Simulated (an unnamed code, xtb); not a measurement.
Breaking the C1–Cl2 bond in CH3Cl (SMILES CCl) (multiplicity 1 held, fragments rigid). Energies count from the point at 1.794 Å.
Geometry at that point (charge 0, multiplicity 1):
```xyz
5

C     -1.13203    -0.05804    -0.02637
Cl     0.65954     0.03382     0.01537
H     -1.42222    -0.70024    -0.85239
H     -1.47516    -0.47157     0.91713
H     -1.52253     0.94519    -0.16770
```

Unrestricted levels (U-) break spin symmetry where that is lower. Active spaces are followed from a long bond inwards. Levels need not reach the same state.

Frozen-core correlation.

Programs: unnamed code; xtb for the GFN methods.  The GFN methods have no spin term and hold the electronic entropy of 300 K.

Energies in kcal/mol.

```json
[
 {"R (Å)": "1.436", "GFN2-xTB": "46.4", "U-MP2/cc-pV(D+d)Z": "60.7", "U-SCS-MP2/cc-pV(D+d)Z": "62.0", "CASSCF(6,4)/cc-pV(D+d)Z": "65.6", "SC-NEVPT2 on CASSCF(6,4)/cc-pV(D+d)Z": "64.0", "FIC-MRCISD+Q on CASSCF(6,4)/cc-pV(D+d)Z": "62.8"},
 {"R (Å)": "1.615", "GFN2-xTB": "7.6", "U-MP2/cc-pV(D+d)Z": "10.0", "U-SCS-MP2/cc-pV(D+d)Z": "10.6", "CASSCF(6,4)/cc-pV(D+d)Z": "12.8", "SC-NEVPT2 on CASSCF(6,4)/cc-pV(D+d)Z": "13.8", "FIC-MRCISD+Q on CASSCF(6,4)/cc-pV(D+d)Z": "[?]"},
 {"R (Å)": "1.794", "GFN2-xTB": "0.0", "U-MP2/cc-pV(D+d)Z": "0.0", "U-SCS-MP2/cc-pV(D+d)Z": "0.0", "CASSCF(6,4)/cc-pV(D+d)Z": "0.0", "SC-NEVPT2 on CASSCF(6,4)/cc-pV(D+d)Z": "0.0", "FIC-MRCISD+Q on CASSCF(6,4)/cc-pV(D+d)Z": "0.0"},
 {"R (Å)": "1.974", "GFN2-xTB": "7.0", "U-MP2/cc-pV(D+d)Z": "7.5", "U-SCS-MP2/cc-pV(D+d)Z": "6.9", "CASSCF(6,4)/cc-pV(D+d)Z": "4.3", "SC-NEVPT2 on CASSCF(6,4)/cc-pV(D+d)Z": "6.2", "FIC-MRCISD+Q on CASSCF(6,4)/cc-pV(D+d)Z": "6.1"},
 {"R (Å)": "2.153", "GFN2-xTB": "21.0", "U-MP2/cc-pV(D+d)Z": "21.8", "U-SCS-MP2/cc-pV(D+d)Z": "20.7", "CASSCF(6,4)/cc-pV(D+d)Z": "15.1", "SC-NEVPT2 on CASSCF(6,4)/cc-pV(D+d)Z": "19.0", "FIC-MRCISD+Q on CASSCF(6,4)/cc-pV(D+d)Z": "18.5"},
 {"R (Å)": "2.422", "GFN2-xTB": "45.2", "U-MP2/cc-pV(D+d)Z": "55.7", "U-SCS-MP2/cc-pV(D+d)Z": "54.6", "CASSCF(6,4)/cc-pV(D+d)Z": "33.7", "SC-NEVPT2 on CASSCF(6,4)/cc-pV(D+d)Z": "40.3", "FIC-MRCISD+Q on CASSCF(6,4)/cc-pV(D+d)Z": "39.0"},
 {"R (Å)": "2.692", "GFN2-xTB": "66.2", "U-MP2/cc-pV(D+d)Z": "73.5", "U-SCS-MP2/cc-pV(D+d)Z": "72.1", "CASSCF(6,4)/cc-pV(D+d)Z": "49.6", "SC-NEVPT2 on CASSCF(6,4)/cc-pV(D+d)Z": "58.3", "FIC-MRCISD+Q on CASSCF(6,4)/cc-pV(D+d)Z": "56.2"},
 {"R (Å)": "3.140", "GFN2-xTB": "88.4", "U-MP2/cc-pV(D+d)Z": "84.0", "U-SCS-MP2/cc-pV(D+d)Z": "82.0", "CASSCF(6,4)/cc-pV(D+d)Z": "65.4", "SC-NEVPT2 on CASSCF(6,4)/cc-pV(D+d)Z": "77.3", "FIC-MRCISD+Q on CASSCF(6,4)/cc-pV(D+d)Z": "73.8"},
 {"R (Å)": "3.589", "GFN2-xTB": "97.3", "U-MP2/cc-pV(D+d)Z": "87.0", "U-SCS-MP2/cc-pV(D+d)Z": "84.8", "CASSCF(6,4)/cc-pV(D+d)Z": "71.2", "SC-NEVPT2 on CASSCF(6,4)/cc-pV(D+d)Z": "84.7", "FIC-MRCISD+Q on CASSCF(6,4)/cc-pV(D+d)Z": "[?]"},
 {"R (Å)": "4.127", "GFN2-xTB": "99.9", "U-MP2/cc-pV(D+d)Z": "88.1", "U-SCS-MP2/cc-pV(D+d)Z": "85.8", "CASSCF(6,4)/cc-pV(D+d)Z": "73.1", "SC-NEVPT2 on CASSCF(6,4)/cc-pV(D+d)Z": "88.7", "FIC-MRCISD+Q on CASSCF(6,4)/cc-pV(D+d)Z": "83.0"},
 {"R (Å)": "4.845", "GFN2-xTB": "100.5", "U-MP2/cc-pV(D+d)Z": "88.5", "U-SCS-MP2/cc-pV(D+d)Z": "86.2", "CASSCF(6,4)/cc-pV(D+d)Z": "73.6", "SC-NEVPT2 on CASSCF(6,4)/cc-pV(D+d)Z": "89.2", "FIC-MRCISD+Q on CASSCF(6,4)/cc-pV(D+d)Z": "83.6"},
 {"R (Å)": "5.742", "GFN2-xTB": "100.9", "U-MP2/cc-pV(D+d)Z": "88.6", "U-SCS-MP2/cc-pV(D+d)Z": "86.3", "CASSCF(6,4)/cc-pV(D+d)Z": "73.7", "SC-NEVPT2 on CASSCF(6,4)/cc-pV(D+d)Z": "89.3", "FIC-MRCISD+Q on CASSCF(6,4)/cc-pV(D+d)Z": "[?]"}
]
```

Problem. Complete the blanks.

Solution. 
- 5.742, FIC-MRCISD+Q on CASSCF(6,4)/cc-pV(D+d)Z: 83.8
- 3.589, FIC-MRCISD+Q on CASSCF(6,4)/cc-pV(D+d)Z: 80.7
- 1.615, FIC-MRCISD+Q on CASSCF(6,4)/cc-pV(D+d)Z: 11.1

Doubts at one or more of the structures used: a spin-contaminated determinant (U-MP2/cc-pV(D+d)Z, U-SCS-MP2/cc-pV(D+d)Z); active orbitals that take no part (CASSCF(6,4)/cc-pV(D+d)Z, SC-NEVPT2 on CASSCF(6,4)/cc-pV(D+d)Z, FIC-MRCISD+Q on CASSCF(6,4)/cc-pV(D+d)Z).
